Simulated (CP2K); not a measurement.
# SiH2F2 (SMILES F[SiH2]F): GFN0-xTB

What is the energy difference between two shapes of SiH2F2 at GFN0-xTB? 

The results are computed with CP2K 2026.2.

2 further runs of the same task are left out: 2 that didn't finish.

**1. The molecule**

The species is SiH2F2 (5 atoms), meant as a singlet with charge 0. SMILES: `F[SiH2]F`. The coordinates come from a GFN2-xTB relaxation.

Bond lengths: F1–Si2 1.594 Å, Si2–F3 1.594 Å, Si2–H4 1.443 Å, Si2–H5 1.443 Å. Angles: F1–Si2–F3 102.9°, F1–Si2–H4 107.9°, F1–Si2–H5 108.0°, F3–Si2–H4 108.0°, F3–Si2–H5 107.9°, H4–Si2–H5 120.7°.

**2. A single-point energy at GFN0-xTB**

The input, mol.inp:

```
&GLOBAL
 PROJECT mol
 RUN_TYPE ENERGY
 PRINT_LEVEL MEDIUM
&END GLOBAL

&FORCE_EVAL
 METHOD QUICKSTEP
 &DFT
  &QS
   METHOD XTB
   EPS_DEFAULT 1.0E-10
   &XTB
    GFN_TYPE 0
    CHECK_ATOMIC_CHARGES F
   &END XTB
  &END QS
  &POISSON
   PERIODIC NONE
   POISSON_SOLVER ANALYTIC
  &END POISSON
  &SCF
   SCF_GUESS ATOMIC
   EPS_SCF 1.0E-07
   MAX_SCF 150
   ADDED_MOS 8
   &DIAGONALIZATION
    ALGORITHM STANDARD
   &END DIAGONALIZATION
   &MIXING
    METHOD DIRECT_P_MIXING
    ALPHA 0.4
   &END MIXING
  &END SCF
  &PRINT
   &MOMENTS
    PERIODIC F
    REFERENCE COM
    MAX_MOMENT 1
   &END MOMENTS
   &MO ON
    ENERGIES T
    OCCUPATION_NUMBERS T
    NDIGITS 6
    &EACH
     QS_SCF 0
    &END EACH
    ADD_LAST NUMERIC
   &END MO
   &HIRSHFELD OFF
   &END HIRSHFELD
  &END PRINT
 &END DFT
 &SUBSYS
  &CELL
   ABC 18.3 18.3 17.9
   PERIODIC NONE
  &END CELL
  &COORD
   F     -1.046560     0.523250     0.981220
   Si    -0.010700    -0.001170    -0.111060
   F      1.215730    -0.505410     0.773130
   H     -0.593670    -1.150140    -0.760570
   H      0.435200     1.133470    -0.882720
  &END COORD
  &TOPOLOGY
   &CENTER_COORDINATES
   &END CENTER_COORDINATES
  &END TOPOLOGY
 &END SUBSYS
&END FORCE_EVAL
```

On the command line:

```console
$ OMP_NUM_THREADS=1 cp2k.psmp mol.inp > mol.out
```

The log of the run:

```text
CP2K| version string:                                       CP2K version 2026.2
[...]
 GLOBAL| Method name                                                        CP2K
[...]
 GLOBAL| Run type                                                         ENERGY
[...]
                             - Atoms:                                          5
[...]
                             - Spherical basis functions:                     21
[...]
 Number of electrons:                                                         20
[...]
 TB_DIPOLE| Moment [Debye]         -0.15147496      -0.01706417      -1.58702874
 TB_DIPOLE| Derivative [a.u.]       0.00000000       0.00000000       0.00000000
[...]
 ENERGY| Total FORCE_EVAL ( QS ) energy [hartree]            -10.739674795237503
[...]
```

Wall time 0.26 s (1 thread of Arm Neoverse V1, shared host).

**3. The distorted shape at the same level**

The input, run.inp:

```
&global
    project_name run
    run_type ENERGY
    print_level MEDIUM
&end global

&force_eval
    method Quickstep
    &dft
        charge 0
        multiplicity 1
        &qs
            method XTB
            eps_default 1.0E-10
            &xtb
                gfn_type 0
                check_atomic_charges F
            &end xtb
        &end qs
        &poisson
            periodic NONE
            poisson_solver ANALYTIC
        &end poisson
        &scf
            scf_guess ATOMIC
            eps_scf 1.0E-07
            max_scf 150
            added_mos 8
            &diagonalization
                algorithm STANDARD
            &end diagonalization
            &mixing
                method DIRECT_P_MIXING
                alpha 0.4
            &end mixing
        &end scf
        &print
            &moments
                periodic F
                reference COM
                max_moment 1
            &end moments
            &mo ON
                energies T
                occupation_numbers T
                ndigits 6
                &each
                    qs_scf 0
                &end each
                add_last NUMERIC
            &end mo
            &hirshfeld OFF
            &end hirshfeld
        &end print
    &end dft
    &subsys
        # box in angstrom
        &cell
            abc [angstrom] 18.3 18.3 17.9
            periodic NONE
        &end cell
        &coord
            F     -1.024226     0.540056     0.997488
            Si    -0.030565     0.027859    -0.079901
            F      1.227884    -0.512568     0.777305
            H     -0.639085    -1.170326    -0.719608
            H      0.441724     1.114504    -0.871663
        &end coord
        &topology
            &center_coordinates
            &end center_coordinates
        &end topology
    &end subsys
&end force_eval
```

On the command line:

```console
$ OMP_NUM_THREADS=1 cp2k.psmp -i run.inp > run.out 2>&1
```

The log of the run:

```text
CP2K| version string:                                       CP2K version 2026.2
[...]
 GLOBAL| Method name                                                        CP2K
[...]
 GLOBAL| Run type                                                         ENERGY
[...]
                             - Atoms:                                          5
[...]
                             - Spherical basis functions:                     21
[...]
 Number of electrons:                                                         20
[...]
 TB_DIPOLE| Moment [Debye]         -0.55875281       0.48701687      -1.35034753
 TB_DIPOLE| Derivative [a.u.]       0.00000000       0.00000000       0.00000000
[...]
 ENERGY| Total FORCE_EVAL ( QS ) energy [hartree]            -10.737072108137086
[...]
```

Wall time 0.26 s (1 thread of Arm Neoverse V1, shared host).

**4. Results**

Level: GFN0-xTB.

| quantity | value |
| --- | --- |
| first shape: total energy | -10.73967 Eh |
| first shape: dipole moment (from atomic charges alone) | 1.59 D |
| first shape: HOMO energy | -11.95 eV |
| first shape: LUMO energy | -5.89 eV |
| first shape: HOMO–LUMO gap | 6.06 eV |
| first shape: dispersion energy | -2.03 kJ/mol |
| distorted shape: total energy | -10.73707 Eh |
| distorted shape: dipole moment (from atomic charges alone) | 1.54 D |
| distorted shape: HOMO energy | -11.95 eV |
| distorted shape: LUMO energy | -5.99 eV |
| distorted shape: HOMO–LUMO gap | 5.97 eV |
| distorted shape: dispersion energy | -2.02 kJ/mol |
| energy change with the atoms displaced | 0.071 eV |

In words: With the atoms displaced the energy rises by 0.07 eV (1.6 kcal/mol). The first shape isn't relaxed at this level, so the change isn't measured from a minimum. The dipole (first shape) comes from point charges on the atoms alone, without atomic dipoles, so it is partial. The dipole (distorted shape) comes from point charges on the atoms alone, without atomic dipoles, so it is partial.
